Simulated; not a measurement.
# Nudged elastic band run: C2H6Al

input.yaml

```yaml
crystal:
  periodic: [false, false, false]
  atoms:
    - { symbol: C, position_ang: [-0.490971, 0.615397, -0.568271] }
    - { symbol: C, position_ang: [0.638765, -0.365324, -0.257516] }
    - { symbol: Al, position_ang: [0.596263, -1.167575, 1.552753] }
    - { symbol: H, position_ang: [-1.474034, 0.139999, -0.493133] }
    - { symbol: H, position_ang: [-0.409742, 1.029045, -1.579772] }
    - { symbol: H, position_ang: [-0.496725, 1.461165, 0.126352] }
    - { symbol: H, position_ang: [0.653314, -1.18537, -0.988488] }
    - { symbol: H, position_ang: [1.616981, 0.121693, -0.376473] }
    - { symbol: H, position_ang: [-0.545251, -0.69533, 2.567447] }
magnetization:
  spin_polarized: true
  initial_magnetization: 1
basis:
  gaussian: { orbitals: def2-SVP }
hamiltonian:
  xc: { name: BHLYP }
  dispersion: d4
neb:
  order_check: false
  images: 2
  f_tol: 0.05
  max_iterations: 60
  climbing: true
  final_atoms:
    - { symbol: C, position_ang: [-0.51244214, 0.7382509, -0.81237734] }
    - { symbol: C, position_ang: [0.35230401, -0.24149243, -0.02828454] }
    - { symbol: Al, position_ang: [-0.14227496, -0.71011527, 1.82582775] }
    - { symbol: H, position_ang: [-1.54031465, 0.37663776, -0.91523691] }
    - { symbol: H, position_ang: [-0.12867002, 0.91144308, -1.82346341] }
    - { symbol: H, position_ang: [-0.56867755, 1.71284807, -0.31753519] }
    - { symbol: H, position_ang: [0.426844, -1.20375779, -0.55722931] }
    - { symbol: H, position_ang: [1.39003897, 0.11977968, 0.03419053] }
    - { symbol: H, position_ang: [0.81179234, -1.74989399, 2.57700743] }
  initial_path:
    images:
      - { positions_ang: [[-0.490971, 0.615397, -0.568271], [0.638765, -0.365324, -0.257516], [0.596263, -1.167575, 1.552753], [-1.474034, 0.139999, -0.493133], [-0.409742, 1.029045, -1.579772], [-0.496725, 1.461165, 0.126352], [0.653314, -1.18537, -0.988488], [1.616981, 0.121693, -0.376473], [-0.545251, -0.69533, 2.567447]] }
      - { positions_ang: [[-0.49365857, 0.57799945, -0.59687195], [0.58609516, -0.37628209, -0.26549618], [0.29154183, -1.26911847, 1.4732313], [-1.44804967, 0.10203171, -0.65665093], [-0.32726305, 1.07899297, -1.59448384], [-0.59451281, 1.4157197, 0.15212429], [0.67730704, -1.15167928, -1.03893677], [1.58212251, 0.16170871, -0.23219798], [-0.18498245, -0.5856727, 2.74218106]] }
      - { positions_ang: [[-0.50081561, 0.61895075, -0.67824073], [0.49060817, -0.3350049, -0.18908569], [0.04536251, -1.1166319, 1.56425621], [-1.47014322, 0.1809113, -0.79735223], [-0.23357239, 1.03979233, -1.67571431], [-0.61849699, 1.49961406, 0.00416189], [0.60181704, -1.15780854, -0.89518388], [1.50647517, 0.16107093, -0.09531014], [0.26736533, -0.93719403, 2.74536787]] }
      - { positions_ang: [[-0.51244214, 0.7382509, -0.81237734], [0.35230401, -0.24149243, -0.02828454], [-0.14227496, -0.71011527, 1.82582775], [-1.54031465, 0.37663776, -0.91523691], [-0.12867002, 0.91144308, -1.82346341], [-0.56867755, 1.71284807, -0.31753519], [0.426844, -1.20375779, -0.55722931], [1.39003897, 0.11977968, 0.03419053], [0.81179234, -1.74989399, 2.57700743]] }
```

Launched with:

```bash
$ dft run input.yaml --threads 2 --pin off --max-ram 3072MiB --backend cpu --events-out ev --progress --plain --runs-dir out
```

Output, in part (warnings, iteration lines, the closing report on the highest movable image, with atoms numbered from 0):

```
NEB end point (image 0): max|allowed force component| = 1.425e-2 eV/Å (the criterion of neb.relax_end_points is 1.000e-2)
NEB end point (image 3): max|allowed force component| = 2.429e-3 eV/Å (the criterion of neb.relax_end_points is 1.000e-2)
NEB iter   1: max|band force component| = 1.017e1 eV/Å  barrier→ = 1.9332 eV  barrier← = 1.9514 eV  Δτ_max = 0.1928 Å  (128 SCF iters)
NEB iter   2: max|band force component| = 4.183e0 eV/Å  barrier→ = 0.5766 eV  barrier← = 0.5949 eV  Δτ_max = 0.1809 Å  (65 SCF iters)
NEB iter   3: max|band force component| = 1.577e0 eV/Å  barrier→ = 0.1395 eV  barrier← = 0.1577 eV  Δτ_max = 0.1681 Å  (65 SCF iters)
NEB iter   4: max|band force component| = 6.105e-1 eV/Å  barrier→ = 0.0456 eV  barrier← = 0.0639 eV  Δτ_max = 0.0552 Å  (65 SCF iters)
NEB iter   5: max|band force component| = 1.640e-1 eV/Å  barrier→ = 0.0256 eV  barrier← = 0.0438 eV  CI = image 2  Δτ_max = 0.1149 Å  (66 SCF iters)
NEB iter   6: max|band force component| = 6.398e-2 eV/Å  barrier→ = 0.0273 eV  barrier← = 0.0456 eV  CI = image 2  Δτ_max = 0.1134 Å  (68 SCF iters)
NEB iter   7: max|band force component| = 4.292e-2 eV/Å  barrier→ = 0.0277 eV  barrier← = 0.0460 eV  CI = image 2  Δτ_max = 0.0000 Å  (124 SCF iters)
Total energy: -8762.34938589 eV, -322.0104005979 hartree
Atom 0 at    -0.517831     0.668866    -0.724928 Å, force     0.002426     0.021249     0.022744 eV/Å
Atom 1 at     0.437114    -0.390049    -0.170561 Å, force     0.035726     0.011741    -0.001784 eV/Å
Atom 2 at    -0.141691    -1.249461     1.523530 Å, force     0.008635     0.015582    -0.043160 eV/Å
Atom 3 at    -1.500047     0.246893    -0.958087 Å, force    -0.023555    -0.004670    -0.004347 eV/Å
Atom 4 at    -0.136806     1.121259    -1.647086 Å, force     0.003748    -0.008641     0.014215 eV/Å
Atom 5 at    -0.678841     1.487576    -0.014637 Å, force    -0.006664    -0.006486    -0.015593 eV/Å
Atom 6 at     0.605450    -1.163828    -0.930269 Å, force    -0.005226    -0.007990     0.025021 eV/Å
Atom 7 at     1.419387     0.059837     0.030321 Å, force    -0.011223    -0.016126    -0.012734 eV/Å
Atom 8 at     0.601865    -0.827392     2.874615 Å, force    -0.003865    -0.004660     0.015639 eV/Å
Dipole moment:    -0.016501    -0.011099    -0.135408 e Å
```

It converged. Another band between the same ends (7 images) ends at a top of the same energy, where a vibrational analysis finds 1 clearly imaginary mode. So few images can step over the top or miss a turn of the path.

Final band (atoms are numbered from 1 in the order of the input):

| image | path coordinate (Å) | energy (eV) | dihedral H7–C2–Al3–H9 (°) |
| --- | --- | --- | --- |
| 0 | 0.00 | 0.000 | -127 |
| 1 | 0.91 | 0.004 | -180 |
| 2 | 1.83 | 0.028 | 131 |
| 3 | 3.13 | -0.018 | 55 |

The run took 27 s on 2 threads of Intel(R) Xeon(R) Platinum 8488C (Sapphire Rapids), with other jobs on the host, peak memory 0.2 GiB.
